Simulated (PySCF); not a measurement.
# NaCl (SMILES [Na][Cl]): levels of theory compared

We compute a comparison of 6 runs (HF/STO-3G, B2PLYP/aug-cc-pVTZ, B3LYP/aug-cc-pVTZ, BHLYP/aug-cc-pVTZ, PBE0/aug-cc-pVTZ, SCS-MP2/aug-cc-pVTZ) of NaCl. 

Program for the calculation: PySCF 2.14.0.

4 further runs of the same task are left out: 4 set aside as unsound or not needed.

## 1. The structure to begin with

NaCl has 2 atoms, charge 0, and is taken as a singlet. As SMILES, `[Na][Cl]`. The coordinates come from a PBE0-D4/def2-TZVP relaxation.

Bond lengths: Na1–Cl2 2.358 Å.

## 2. The energy at HF/STO-3G (run 1)

File calc.py:

```python
from pyscf import gto, scf

molecule = gto.Mole()
molecule.atom = '''
Na    -1.870073     0.574666    -0.976988
Cl     1.925820    -0.688238     0.984547
'''
molecule.unit = 'bohr'
molecule.verbose = 3
molecule.max_memory = 1860
molecule.basis = 'sto-3g'
molecule.build()

mf = scf.RHF(molecule)
mf.conv_tol = 1e-10
mf.kernel()
if not mf.converged:
    mf = mf.newton().run(mf.mo_coeff, mf.mo_occ)

etot = mf.e_tot
print('E(%s) = %.9f' % ('HF', etot))
```

Command:

```bash
$ OMP_NUM_THREADS=1 python calc.py
```

Output:

```text
converged SCF energy = -614.524356266571
E(HF) = -614.524356267
```

Wall time 0.52 s (1 thread of Arm Neoverse V2, shared host); peak memory 0.099 GiB.

## 3. The energy at B2PLYP/aug-cc-pVTZ (run 2)

File calc.py:

```python
from pyscf import gto, dft, mp

mol = gto.Mole()
mol.atom = '''
Na    -0.989600     0.304100    -0.517000
Cl     1.019100    -0.364200     0.521000
'''
mol.verbose = 3
mol.basis = 'aug-cc-pvtz'
mol.charge = 0
mol.max_memory = 1860
mol.build()

myscf = dft.RKS(mol, xc='0.53*HF + 0.47*B88, 0.73*LYP')
myscf.conv_tol = 1e-10
myscf.grids.level = 5
myscf.kernel()
if not myscf.converged:
    myscf = myscf.newton().run(myscf.mo_coeff, myscf.mo_occ)

pt = mp.MP2(myscf, frozen=6).run()
e_tot = myscf.e_tot + 0.27 * pt.e_corr
print('PT2 part  %.8f' % (0.27 * pt.e_corr))
print(f'total energy: {e_tot:.8f} hartree')
```

Command:

```bash
$ OMP_NUM_THREADS=1 python calc.py
```

Output:

```text
converged SCF energy = -622.27721228564
E(RMP2) = -622.543315453624  E_corr = -0.266103167983896
E(SCS-RMP2) = -622.538526119004  E_corr = -0.261313833363266
PT2 part  -0.07184786
total energy: -622.34906014 hartree
```

It took 6.6 s on 1 thread of Arm Neoverse V2, shared host; peak memory 0.47 GiB.

Runs 3 to 5 aren't shown in full; the table further down has their settings and results.

## 4. The energy at SCS-MP2/aug-cc-pVTZ (run 6)

File calc.py:

```python
from pyscf import gto, scf, mp

mol = gto.Mole()
mol.atom = '''
Na    -0.989600     0.304100    -0.517000
Cl     1.019100    -0.364200     0.521000
'''
mol.basis = 'aug-cc-pvtz'
mol.verbose = 3
mol.spin = 0
mol.max_memory = 1860
mol.build()

mf = scf.RHF(mol)
mf.conv_tol = 1e-10
mf.kernel()
if not mf.converged:
    mf = mf.newton().run(mf.mo_coeff, mf.mo_occ)

pt = mp.MP2(mf, frozen=6).run()
energy = mf.e_tot + 1.2 * pt.e_corr_os + pt.e_corr_ss / 3
print('E(%s) = %.9f' % ('SCS-MP2', energy))
```

Command:

```bash
$ OMP_NUM_THREADS=1 python calc.py
```

Output:

```text
converged SCF energy = -621.45465950012
E(RMP2) = -621.674118366954  E_corr = -0.219458866833952
E(SCS-RMP2) = -621.670780119649  E_corr = -0.216120619529212
E(SCS-MP2) = -621.670780120
```

Wall time 2.1 s (1 thread of Arm Neoverse V2, shared host); peak memory 0.24 GiB.

## 5. All runs side by side

```
run                level  frozen core orbitals  integration grid  energy (Eh)  dipole moment (D) of the reference  HOMO energy (eV)  LUMO energy (eV)  wall time
  1            HF/STO-3G                     –                 –  -614.524356                                9.82             -5.46             10.46     0.52 s
  2   B2PLYP/aug-cc-pVTZ                     6                 5  -622.349060                                9.04             -7.67             -1.30      6.6 s
  3    B3LYP/aug-cc-pVTZ                     –                 5  -622.619032                                8.77             -6.31             -2.03      6.3 s
  4    BHLYP/aug-cc-pVTZ                     –                 5  -622.583066                                9.00             -7.72             -1.46      6.3 s
  5     PBE0/aug-cc-pVTZ                     –                 5  -622.334935                                8.88             -6.53             -1.69      6.3 s
  6  SCS-MP2/aug-cc-pVTZ                     6                 –  -621.670780                                9.32             -9.62             -0.55      2.1 s
```

## 6. What came out

| quantity | value |
| --- | --- |
| run 6: total energy | -621.67078 Eh |
| run 6: dipole moment (Hartree–Fock density) | 9.32 D |
| run 6: HOMO energy (Hartree–Fock orbitals) | -9.62 eV |
| run 6: LUMO energy (Hartree–Fock orbitals) | -0.55 eV |
| run 6: HOMO–LUMO gap (Hartree–Fock orbitals) | 9.07 eV |
| run 6: correlation energy (6 core orbitals frozen) | -216.1 mEh |

What this shows: Over runs 1, 2, 3, 4, 5 the dipole moment (its size) runs from 8.77 D (B3LYP/aug-cc-pVTZ) to 9.82 D (HF/STO-3G). The two ends differ in method and basis. Over runs 1, 2, 3, 4, 5 the HOMO–LUMO gap runs from 4.28 eV (B3LYP/aug-cc-pVTZ) to 15.92 eV (HF/STO-3G). Totals of different functionals can't be ranked against each other. In run 1 the basis is minimal, so the values are rough. All runs together took 28 s, the longest 6.6 s.
